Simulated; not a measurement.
Program: an electronic-structure code. Geometries: PBE0-D4/def2-TZVP. ΔE: electronic, gas phase. CCSD(T)/CBS is the MP2 limit (def2-TZVPP, def2-QZVPP) plus CCSD(T) − MP2 in def2-TZVPP, frozen cores. This one scheme is used for every species. Double bonds are as drawn, so ΔE can hold a change between cis and trans. DFT in def2-TZVPP. B3LYP here is the variant with VWN-RPA as its local correlation; programs differ in this. HSE06 is defined as in plane-wave codes.

Reaction (formal exchange of groups at a C–C bond): `N#C/C=C/C#N` + CH₄ → `C/C=C/C#N` + `C#N`

| level | ΔE (kJ/mol) | difference from CCSD(T)/CBS |
| --- | --- | --- |
| LDA (SPW92) | 25.8 | 12.3 |
| PBE-D4 | 27.6 | 14.1 |
| revPBE-D4 | 27.1 | 13.6 |
| BLYP-D4 | 28.3 | 14.8 |
| B97M-V | 28.4 | 14.9 |
| PBE0-D4 | 21.5 | 8.0 |
| B3LYP-D4 | 23.5 | 10.0 |
| r2SCANh-D4 | 23.7 | 10.2 |
| HSE06-D4 | 22.0 | 8.5 |
| BHLYP-D4 | 17.0 | 3.5 |
| ωB97X-V | 13.5 | 0.0 |
| ωB97M-V | 13.4 | -0.1 |
| B2PLYP | 21.3 | 7.8 |
| PBE-QIDH | 17.5 | 4.0 |
| PBE | 28.0 | 14.5 |
| revPBE | 29.0 | 15.5 |
| BLYP | 29.3 | 15.8 |
| r2SCAN | 26.2 | 12.7 |
| PBE0 | 21.7 | 8.2 |
| B3LYP | 24.1 | 10.6 |
| r2SCANh | 23.8 | 10.3 |
| r2SCAN0 | 20.5 | 7.0 |
| HSE06 | 22.2 | 8.7 |
| BHLYP | 17.2 | 3.7 |
| CAM-B3LYP | 17.9 | 4.4 |
| LC-ωPBE | 13.6 | 0.1 |
| HF/def2-SVP | 11.1 | -2.4 |
| MP2/def2-SVP | 21.6 | 8.1 |
| CCSD(T)/def2-SVP | 17.3 | 3.8 |
| HF/def2-TZVPP | 8.2 | -5.3 |
| MP2/def2-TZVPP | 19.9 | 6.4 |
| SCS-MP2/def2-TZVPP | 18.3 | 4.8 |
| CCSD/def2-TZVPP | 12.3 | -1.2 |
| CCSD(T)/def2-TZVPP | 15.3 | 1.8 |
| HF/def2-QZVPP | 7.9 | -5.6 |
| MP2/def2-QZVPP | 18.8 | 5.3 |
| SCS-MP2/def2-QZVPP | 17.1 | 3.6 |
| HF/CBS(def2) | 7.8 | -5.7 |
| MP2/CBS(def2) | 18.1 | 4.6 |
| CCSD/CBS(def2) | 10.5 | -3.0 |
| CCSD(T)/CBS | 13.5 | 0 |

Problem. What do rigid-rotor, harmonic-oscillator terms from PBE0-D4/def2-TZVP frequencies (298.15 K, 1 bar) make of the CCSD(T)/CBS value? (Best estimate.)

Solution. The calculation gave: ΔZPE = +2.2 kJ/mol, ΔH = +14.4 kJ/mol, ΔS = 12 J/(mol·K), ΔG = +10.7 kJ/mol.

Largest T1 diagnostic among the species: 0.014.

From r2SCAN to r2SCAN0 (25 % exact exchange), in def2-TZVPP and without D4, ΔE moves by −5.8 kJ/mol. At CCSD(T), def2-SVP lies +3.8 kJ/mol from the extrapolated value and def2-TZVPP +1.8 kJ/mol. In def2-TZVPP, CCSD(T) changes the Hartree–Fock value by +7.1 kJ/mol (the triples alone add +2.9 kJ/mol) and MP2 changes it by +11.7 kJ/mol.

CCSD(T)/CBS has its own doubt, a few kJ/mol and more with outer-core shells, so smaller differences from it don't rank the levels.

Wall-clock times of runs on species here (3 to 10 atoms): revPBE-D4/def2-TZVPP single point (4 runs), 0.25 to 2.2 s each on 2 to 4 threads; PBE0-D4/def2-TZVPP single point (4 runs), 0.25 to 2 s each on 2 to 4 threads; LC-wPBE/def2-TZVPP single point (2 runs), 1.8 s each on 4 threads; B97M-V/def2-TZVPP single point (4 runs), 0.85 to 7 s each on 2 to 4 threads; PBE0-D4/def2-TZVP relaxation (4 runs), 0.85 to 29 s each on 2 to 4 threads; PBE0-D4/def2-TZVP vibrational analysis (4 runs), 1.7 to 84 s each on 2 to 4 threads. They ran on Arm Neoverse V1 or Intel Xeon Platinum 8488C (where recorded). Some hosts were shared, and the program was a development build.
